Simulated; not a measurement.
Reaction (hydrogenolysis of a C–N bond): `NCC1CC1` + H₂ → `CC1CC1` + NH₃

Calculated with an electronic-structure code (gas phase, PBE0-D4/def2-TZVP geometries, no zero-point term in ΔE). CCSD(T)/CBS adds triple-zeta CCSD(T) − MP2 to the extrapolated MP2 energy (def2 sets, frozen cores). This one scheme is used for every species. DFT in def2-TZVPP. B3LYP here is the variant with VWN-RPA as its local correlation; programs differ in this. One conformer a species, not always the lowest.

(1) Is it downhill or uphill in electronic energy at CCSD(T)/CBS, and by how much? (Best estimate.)

(2) What do these levels give: r2SCAN-D4, B3LYP-D4, ωB97M-V, B2PLYP, r2SCAN, PBE0, MP2/def2-TZVPP, SCS-MP2/def2-TZVPP, SCS-MP2/def2-QZVPP, HF/CBS(def2), MP2/CBS(def2), CCSD/CBS(def2)? (An estimate is asked.)

Largest T1 diagnostic among the species: 0.008.

Answers

(1) Computed: Downhill: ΔE = -93.3 kJ/mol.

(2) The program gave: r2SCAN-D4 -91.5, B3LYP-D4 -92.6, ωB97M-V -92.3, B2PLYP -96.9, r2SCAN -92.9, PBE0 -96.3, MP2/def2-TZVPP -91.6, SCS-MP2/def2-TZVPP -93.1, SCS-MP2/def2-QZVPP -93.7, HF/CBS(def2) -107.3, MP2/CBS(def2) -92.3, CCSD/CBS(def2) -97.1 kJ/mol.

In def2-TZVPP, CCSD(T) changes the Hartree–Fock value by +14.6 kJ/mol (the triples alone add +3.8 kJ/mol) and MP2 changes it by +15.6 kJ/mol. From PBE to PBE0 (25 % exact exchange), in def2-TZVPP and without D4, ΔE moves by −3.3 kJ/mol. The D4 term adds +7.2 kJ/mol with B3LYP and +4.0 kJ/mol with PBE0; it sums over pairs of atoms, weighted by their polarisabilities, and B3LYP, whose exchange is more repulsive, gets the larger term.

Wall times of runs on species here (2 to 14 atoms): B97M-V/def2-TZVPP single point (3 runs), 0.15 to 15 s each on 2 threads; r2SCAN-D4/def2-TZVPP single point (4 runs), 0.2 to 7.5 s each on 2 to 4 threads; PBE0-D4/def2-TZVP vibrational analysis (3 runs), 0.15 s to 3.2 min each on 2 threads; CCSD(T)/def2-TZVPP single point (4 runs), 0.1 s to 8 min each on 2 to 4 threads. They ran on AMD EPYC 7R13 or Arm Neoverse V1 (where recorded). Some hosts were shared, and the program was a development build.
